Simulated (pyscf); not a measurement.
5 gas-phase steps of one pattern: four-centre exchange on the singlet surface, Cl–Ga + H–H or F–Ga + H–H or F–In + H–H broken and Cl–H + Ga–H or F–H + Ga–H or F–H + H–In formed. Structures and frequencies: ωB97X-D3(BJ)/def2-SVP in PySCF. Electronic energies in kcal/mol, from the separated reactants; ΔE‡ and ΔE at ωB97M-D3(BJ)/def2-TZVP. Rows were drawn at random from the steps of this pattern with a verified saddle, stable references and no exit in the data more than 5 kcal/mol lower.

| row | step | ΔE | ΔE‡ |
|---|---|---|---|
| 1 | H₂N–InH–F + H₂ → H₂N–InH₂ + HF | +12.3 | 20.2 |
| 2 | F–GaH–SH + H₂ → HS–GaH₂ + HF | +17.9 | 25.9 |
| 3 | HS–Ga(Cl)–Cl + H₂ -> HS–GaH–Cl + HCl | +20.6 | 34.3 |
| 4 | Cl–GaH–SeH + H₂ → H₂Ga–SeH + HCl | +24.0 | ? |
| 5 | HS–GaH–Cl + H₂ → HS–GaH₂ + HCl | +24.2 | 33.5 |

### Question
From a straight line through the complete rows, estimate the missing barrier and say how far the line can be trusted.

### Answer
Over the 4 complete rows the means are +18.8 (ΔE) and 28.5 (ΔE‡); least squares gives b = 1.24 and a = 5.2 kcal/mol, with residuals of 2.1 kcal/mol (root mean square; largest 3.6, row 3). For row 4: 5.2 + 1.24 × (+24.0) = 35.0 kcal/mol. The computed barrier is 33.3 kcal/mol, 1.7 under the line. The scatter is small against the spread of the barriers (20.2 to 34.3 kcal/mol), so the line gives a useful rough estimate, good to a few kcal/mol at best. With only 4 points, over two metals and two halogens, its slope is poorly fixed. Each barrier is that of the saddle found. Elements up to Kr have no core potential and no relativistic terms here. Elements past Kr carry the def2 core potentials, without spin-orbit coupling.
